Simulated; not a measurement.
For chalcopyrite AgInS2, PBE-D3(BJ) (PAW) gives:

| Property | Result |
|---|---|
| equilibrium lattice constant a | 5.855 Å |
| c axis length | 11.325 Å |
| cohesive energy | 3.49 eV/atom |

What does r²SCAN+rVV10 (plane waves, PAW) give for the same quantities?


- lattice constant a: 5.867 Å (goes up by 0.2 %)
- lattice parameter c: 11.266 Å (shrinks by 0.5 %)
- cohesive energy: 3.55 eV/atom (rises by 0.06 eV/atom)

Changes are worked out from the printed values.

Unless a cell is named, each level is at its own relaxed cell (PBE-D3(BJ) 24.26, r²SCAN+rVV10 24.24 Å³/atom).

Levels without +SOC leave out spin–orbit coupling, which shifts energies and cells of such heavy elements.

Caveats: the relaxation could not lower the start's symmetry, so the cell can be a saddle point above a distorted one (PBE-D3(BJ), r²SCAN+rVV10). The program's density-functional and Hartree–Fock values are scalar-relativistic unless marked +SOC, with PAW data made under PBE.
